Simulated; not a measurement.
Input:

Input:
```yaml
crystal:
  periodic: [false, false, false]
  atoms:
    - {symbol: O, position_ang: [-0.00434558, 0.37863882, 0.31316408]}
    - {symbol: H, position_ang: [-0.01823012, -0.38409789, -0.30008002]}
basis:
  gaussian:
    orbitals: def2-TZVP
hamiltonian:
  xc: b3lyp
  dispersion: d3bj
total_charge: -1
relax: {f_tol: 0.002, max_steps: 150}
```

Problem. Which total energy does the run end on?

Solution. -75.81128 Eh (B3LYP-D3(BJ)/def2-TZVP). The basis has 37 functions.
